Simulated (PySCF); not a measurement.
# BH3 (SMILES [H]B([H])[H]) at CISD/6-31G

Aim: the energy change on altering one bond length of BH3 at CISD/6-31G, from 2 runs. The job is set up through a Python script.

The results are computed with PySCF 2.14.0.

12 further runs of the same task are left out: 1 that didn't finish, 11 set aside as unsound or not needed.

## Step 1: The molecule

The species is BH3 (4 atoms), meant as a singlet with charge 0. SMILES: `[H]B([H])[H]`. Geometry: relaxed at GFN2-xTB.

Bond lengths: B1–H2 1.164 Å, B1–H3 1.165 Å, B1–H4 1.165 Å. Angles: H2–B1–H3 120.0°, H2–B1–H4 120.0°, H3–B1–H4 120.0°.

## Step 2: A single-point energy at CISD/6-31G

Input file input.xyz:

```xyz
4
BH3
B      0.000060     0.000030    -0.001400
H      1.163870    -0.030320     0.015280
H     -0.555340     1.023410    -0.018650
H     -0.608600    -0.993120     0.004770
```

Input file job.py:

```python
from pyscf import gto, scf, ci

molecule = gto.Mole()
molecule.atom = 'input.xyz'
molecule.max_memory = 1860
molecule.charge = 0
molecule.basis = '6-31g'
molecule.verbose = 4
molecule.build()

hf = scf.RHF(molecule)
hf.conv_tol = 1e-10
hf.kernel()
if not hf.converged:
    hf = hf.newton().run(hf.mo_coeff, hf.mo_occ)

cisd = ci.CISD(hf, frozen=1)
cisd.kernel()
energy = cisd.e_tot
print('Final energy', energy)
```

On the command line:

```
$ OMP_NUM_THREADS=1 python job.py
```

What it wrote:

```text
PySCF version 2.14.0

[INPUT] num. atoms = 4
[INPUT] num. electrons = 8
[INPUT] charge = 0
[INPUT] spin (= nelec alpha-beta = 2S) = 0
[INPUT] symmetry False subgroup None
[INPUT] Mole.unit = angstrom
[INPUT] Symbol           X                Y                Z      unit          X                Y                Z       unit  Magmom
[INPUT]  1 B      0.000060000000   0.000030000000  -0.001400000000 AA    0.000113383567   0.000056691784  -0.002645616574 Bohr   0.0
[INPUT]  2 H      1.163870000000  -0.030320000000   0.015280000000 AA    2.199395544598  -0.057296496097   0.028875015183 Bohr   0.0
[INPUT]  3 H     -0.555340000000   1.023410000000  -0.018650000000 AA   -1.049440506016   1.933964613141  -0.035243392223 Bohr   0.0
[INPUT]  4 H     -0.608600000000  -0.993120000000   0.004770000000 AA   -1.150087319410  -1.876724808828   0.009013993614 Bohr   0.0

nuclear repulsion = 7.60308191129664
number of shells = 11
number of NR pGTOs = 34
number of NR cGTOs = 15
basis = 6-31g
ecp = {}

******** <class 'pyscf.scf.hf.RHF'> ********
method = RHF
initial guess = minao
damping factor = 0
level_shift factor = 0
DIIS = <class 'pyscf.scf.diis.CDIIS'>
diis_start_cycle = 1
diis_space = 8
diis_damp = 0
SCF conv_tol = 1e-10
SCF conv_tol_grad = None
SCF max_cycles = 50
direct_scf = True
direct_scf_tol = 1e-13
Set gradient conv threshold to 1e-05
Initial guess from minao.
init E= -26.1354810061936
  HOMO = -0.384772123776067  LUMO = -0.0132066379707008  gap/eV = 10.11081
cycle= 1 E= -26.3636155073652  delta_E= -0.228  |g|= 0.159  |ddm|=  1.3
  HOMO = -0.512691253835602  LUMO = 0.068876642321779  gap/eV = 15.82527
cycle= 2 E= -26.3753736499359  delta_E= -0.0118  |g|= 0.0376  |ddm|= 0.204
  HOMO = -0.49645921014481  LUMO = 0.0904124483304356  gap/eV = 15.96959
cycle= 3 E= -26.3760647455279  delta_E= -0.000691  |g|= 0.00691  |ddm|= 0.0536
  HOMO = -0.500049509087556  LUMO = 0.0870293676901388  gap/eV = 15.97523
cycle= 4 E= -26.3760939889476  delta_E= -2.92e-05  |g|= 0.000694  |ddm|= 0.0144
  HOMO = -0.500116274257014  LUMO = 0.0870184325588217  gap/eV = 15.97675
cycle= 5 E= -26.3760943246469  delta_E= -3.36e-07  |g|= 7.41e-05  |ddm|= 0.00245
  HOMO = -0.500107765415595  LUMO = 0.0870386597057229  gap/eV = 15.97707
cycle= 6 E= -26.376094329008  delta_E= -4.36e-09  |g|= 6.28e-06  |ddm|= 0.00041
  HOMO = -0.50010552124733  LUMO = 0.0870389615686107  gap/eV = 15.97702
cycle= 7 E= -26.3760943290359  delta_E= -2.8e-11  |g|= 3.08e-07  |ddm|= 3.39e-05
  HOMO = -0.500105673021524  LUMO = 0.0870389652443815  gap/eV = 15.97702
Extra cycle  E= -26.376094329036  delta_E= -2.84e-14  |g|= 6.64e-08  |ddm|= 1.04e-06
converged SCF energy = -26.376094329036

******** <class 'pyscf.ci.cisd.RCISD'> ********
CISD nocc = 3, nmo = 14
frozen orbitals 1
max_cycle = 50
direct = 0
conv_tol = 1e-09
max_cycle = 50
max_space = 12
lindep = 0
nroots = 1
Init t2, MP2 energy = -0.0542142587654536
RCISD converged
E(RCISD) = -26.44508258903631  E_corr = -0.06898826000034924
Final energy -26.44508258903631
```

It took 0.73 s on 1 thread of Arm Neoverse V1, shared host; peak memory 0.1 GiB.

## Step 3: The distorted shape

Input file job.py:

```python
from pyscf import gto, scf, ci

mol = gto.Mole()
mol.atom = [
    ('B', (0.999772, -1.842040, 0.029650)),
    ('H', (2.163582, -1.872390, 0.046330)),
    ('H', (-0.555340, 1.023410, -0.018650)),
    ('H', (0.391112, -2.835190, 0.035820)),
]
mol.max_memory = 1860
mol.verbose = 3
mol.basis = '6-31g'
mol.build()

mf = scf.RHF(mol)
mf.conv_tol = 1e-10
mf.kernel()
if not mf.converged:
    mf = mf.newton().run(mf.mo_coeff, mf.mo_occ)

cisd = ci.CISD(mf, frozen=1)
cisd.kernel()
e_tot = cisd.e_tot
print('E(%s) = %.9f' % ('CISD', e_tot))
```

On the command line:

```
$ OMP_NUM_THREADS=1 python job.py
```

What it wrote:

```text
converged SCF energy = -26.1218417533859
E(RCISD) = -26.27195045003656  E_corr = -0.1501086966506324
E(CISD) = -26.271950450
```

It took 0.71 s on 1 thread of Arm Neoverse V1, shared host; peak memory 0.1 GiB.

## Step 4: What came out

At CISD/6-31G, 1 core orbital frozen:

| quantity | value |
| --- | --- |
| first shape: total energy | -26.44508 Eh |
| first shape: dipole moment (Hartree–Fock density) | 0.01 D |
| first shape: HOMO energy (Hartree–Fock orbitals) | -13.61 eV |
| first shape: LUMO energy (Hartree–Fock orbitals) | 2.37 eV |
| first shape: HOMO–LUMO gap (Hartree–Fock orbitals) | 15.98 eV |
| first shape: correlation energy (1 core orbital frozen) | -69.0 mEh |
| distorted shape: total energy | -26.27195 Eh |
| distorted shape: dipole moment (Hartree–Fock density) | 4.08 D |
| distorted shape: HOMO energy (Hartree–Fock orbitals) | -7.28 eV |
| distorted shape: LUMO energy (Hartree–Fock orbitals) | -0.60 eV |
| distorted shape: HOMO–LUMO gap (Hartree–Fock orbitals) | 6.68 eV |
| distorted shape: correlation energy (1 core orbital frozen) | -150.1 mEh |
| energy change with the B1–H3 bond stretched from 1.165 to 3.261 Å | 4.711 eV |

**Reading.** One bond (distorted shape) is far stretched, which a spin-restricted single reference describes badly; a broken-symmetry solution may lie lower. With the B1–H3 bond stretched from 1.165 to 3.261 Å the energy rises by 4.71 eV (455 kJ/mol). The first shape isn't relaxed at this level, so the change isn't measured from a minimum. A restricted reference can't describe the breaking bond well at this length. Mulliken charges (first shape) of the mean-field density run from -0.08 on H2 to +0.25 on B1; they depend strongly on the basis.
